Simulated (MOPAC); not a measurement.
**C2H6N− (SMILES C[N-]C): PM7-**

What is the vertical ionisation energy of C2H6N− at PM7-? 

The calculation is run with MOPAC 23.2.5.

3 further runs of the same task are left out: 1 that didn't finish, 2 set aside as unsound or not needed.

## 1. Starting point

The species is C2H6N− (9 atoms), meant as a singlet with charge -1. As SMILES, `C[N-]C`. Geometry: optimised at PM7-.

Bond lengths: C1–N2 1.448 Å, N2–C3 1.448 Å, C1–H4 1.108 Å, C1–H5 1.102 Å, C1–H6 1.108 Å, C3–H7 1.108 Å, C3–H8 1.102 Å, C3–H9 1.108 Å. Some angles: C1–N2–C3 111.8°, N2–C1–H4 114.1°, N2–C1–H5 106.8°, N2–C1–H6 114.1°, N2–C3–H7 114.1°, N2–C3–H8 106.8°, N2–C3–H9 114.1°, H4–C1–H5 107.5°, H4–C1–H6 106.5°, H5–C1–H6 107.5°.

## 2. Vibrational wavenumbers at PM7-

mol.mop

```
PM7- FORCE CHARGE=-1 THERMO(298,398,100) AUX(PRECISION=6) T=10M THREADS=1
C2H6N charge -1

C -0.249587 1 0.862248 1 -0.793213 1
N 0.453145 1 -0.394972 1 -0.644563 1
C 0.319139 1 -0.930278 1 0.694074 1
H -1.341826 1 0.792228 1 -0.623714 1
H -0.095655 1 1.192548 1 -1.833379 1
H 0.120127 1 1.667855 1 -0.129147 1
H -0.724916 1 -1.152123 1 0.989609 1
H 0.878983 1 -1.879404 1 0.715618 1
H 0.737566 1 -0.278115 1 1.485484 1
```

Command:

```sh
$ mopac mol.mop
```

mol.out:

```text
MOPAC v23.2.5
PM7- CALCULATION RESULTS
[...]
           Empirical Formula: C2 H6 N  =     9 atoms
      MOLECULAR POINT GROUP   :   C2v
[...]
 DIPOLE           X         Y         Z       TOTAL
 POINT-CHG.    -6.795    -0.236     0.001     6.799
 HYBRID        -0.528     0.779    -0.000     0.941
 SUM           -7.323     0.544     0.001     7.343
          GRADIENT NORM =   0.05989
[...]
          ZERO POINT ENERGY      45.114 KCAL/MOL
[...]
 FREQUENCY           153.75         C 3 -- H 7         +16.7% (269.8%)      2.1%
[...]
 FREQUENCY           187.79         C 1 -- H 5         +17.0% (209.6%)      0.0%
[...]
 FREQUENCY          2620.34         C 3 -- H 9         +17.1% ( 42.0%)     94.6%
[...]
 FREQUENCY          2627.72         C 1 -- H 6         +17.0% ( 41.7%)     94.8%
[...]
 FREQUENCY          2715.84         C 1 -- H 5         +36.0% ( 58.2%)     99.6%
[...]
 FREQUENCY          2721.43         C 1 -- H 5         +36.2% ( 58.1%)     99.5%
[...]
   TEMP. (K)   PARTITION FUNCTION   H.O.F.    ENTHALPY  HEAT CAPACITY ENTROPY
                                   KCAL/MOL   CAL/MOLE    CAL/K/MOL  CAL/K/MOL
 298.00  VIB.     0.3783D+01                  1056.2548     7.4389     6.1883
         ROT.     0.7662D+04                   888.2803     2.9808    20.7545
         INT.     0.2898D+05                  1944.5351    10.4197    26.9428
         TRA.     0.2829D+27                  1480.4672     4.9680    37.2737
         TOT.                       24.306    3425.0023    15.3878    64.2165
 298.00  VIB.     0.3783D+01                  1056.2548     7.4389     6.1883
         ROT.     0.7662D+04                   888.2803     2.9808    20.7545
[...]
           FORCE CONSTANT IN CARTESIAN COORDINATES (Millidynes/A)
    ATOM   CHEMICAL       X               Y               Z
   NUMBER   SYMBOL  FORCE CONSTANT  FORCE CONSTANT  FORCE CONSTANT
      1       C        6.892362        6.522309        5.624216
      2       N        7.931452        6.814033        1.049521
      3       C        6.779713        6.634958        5.624216
      4       H        1.340133        1.212129        2.670758
      5       H        1.161789        3.710363        0.587842
      6       H        1.340026        1.211925        2.671070
      7       H        0.844892        1.707373        2.670755
      8       H        4.049260        0.822892        0.587842
      9       H        0.844821        1.707126        2.671073
[...]
 * JOB ENDED NORMALLY *
[...]
```

Run time: 0.12 s. Hardware: 1 thread of AMD EPYC 7R43 (Zen 3), shared host.

## 3. Doublet neutral C2H6N: the energy at PM7-

input.mop

```
DOUBLET 1SCF DISP PM7- AUX(PRECISION=6) THREADS=1
C2H6N charge 0

C     -0.249587 +1     0.862248 +1    -0.793213 +1
N      0.453145 +1    -0.394972 +1    -0.644563 +1
C      0.319139 +1    -0.930278 +1     0.694074 +1
H     -1.341826 +1     0.792228 +1    -0.623714 +1
H     -0.095655 +1     1.192548 +1    -1.833379 +1
H      0.120127 +1     1.667855 +1    -0.129147 +1
H     -0.724916 +1    -1.152123 +1     0.989609 +1
H      0.878983 +1    -1.879404 +1     0.715618 +1
H      0.737566 +1    -0.278115 +1     1.485484 +1
```

Command:

```sh
$ mopac input.mop
```

input.out, shortened:

```text
MOPAC v23.2.5
PM7- CALCULATION RESULTS
[...]
           Empirical Formula: C2 H6 N  =     9 atoms
      MOLECULAR POINT GROUP   :   C2v
[...]
     SCF FIELD WAS ACHIEVED
[...]
                              SUM =         24.80998 KCAL/MOL = FINAL HEAT OF FORMATION
          TOTAL ENERGY            =       -511.68347 EV
          ELECTRONIC ENERGY       =      -1543.96408 EV
          CORE-CORE REPULSION     =       1032.28061 EV
          COSMO AREA              =         89.69 SQUARE ANGSTROMS
          COSMO VOLUME            =         72.11 CUBIC ANGSTROMS
          IONIZATION POTENTIAL    =         10.090348 EV
          ALPHA SOMO LUMO (EV)    =        -10.253  3.239
          BETA  SOMO LUMO (EV)    =        -10.090  0.442
          NO. OF ALPHA ELECTRONS  =         10
          NO. OF BETA  ELECTRONS  =          9
          MOLECULAR WEIGHT        =         44.0761         POINT GROUP:  C2v
[...]
              NET ATOMIC CHARGES AND DIPOLE CONTRIBUTIONS
  ATOM NO.   TYPE          CHARGE      No. of ELECS.   s-Pop       p-Pop
    1          C          -0.336526        4.3365     1.06065     3.27588
    2          N          -0.262302        5.2623     1.80910     3.45320
    3          C          -0.336524        4.3365     1.06064     3.27588
    4          H           0.152682        0.8473     0.84732
    5          H           0.162236        0.8378     0.83776
    6          H           0.152758        0.8472     0.84724
    7          H           0.152682        0.8473     0.84732
    8          H           0.162233        0.8378     0.83777
    9          H           0.152761        0.8472     0.84724
 DIPOLE           X         Y         Z       TOTAL
 POINT-CHG.    -0.959     0.828     1.365     1.862
 HYBRID        -0.416     0.359     0.591     0.807
 SUM           -1.375     1.187     1.956     2.669
[...]
                    (S**2)  =    0.756575
[...]
 * JOB ENDED NORMALLY *
[...]
```

Run time: 0.06 s. Hardware: 1 thread of AMD EPYC 7R43 (Zen 3), shared host.

## 4. Summary of results

At PM7-:

| quantity | value |
| --- | --- |
| run 2, PM7-: heat of formation | 24.3 kcal/mol |
| run 2, PM7-: lowest harmonic wavenumber | 154 cm⁻¹ |
| run 2, PM7-: highest harmonic wavenumber | 2721 cm⁻¹ |
| run 2, PM7-: zero-point energy | 188.8 kJ/mol |
| doublet neutral C2H6N: total energy | -18.80402 Eh |
| doublet neutral C2H6N: dipole moment | 2.67 D |
| doublet neutral C2H6N: HOMO energy (over α and β) | -10.09 eV |
| doublet neutral C2H6N: LUMO energy (over α and β) | 0.44 eV |
| doublet neutral C2H6N: heat of formation | 24.8 kcal/mol |
| doublet neutral C2H6N: ⟨S²⟩ | 0.757 |
| vertical detachment energy (to the doublet neutral) | 0.022 eV |

What this shows: Removing an electron at fixed nuclei costs 0.02 eV (0.5 kcal/mol). All 21 modes (run 2, PM7-) are real, so the shape is a minimum at this level.
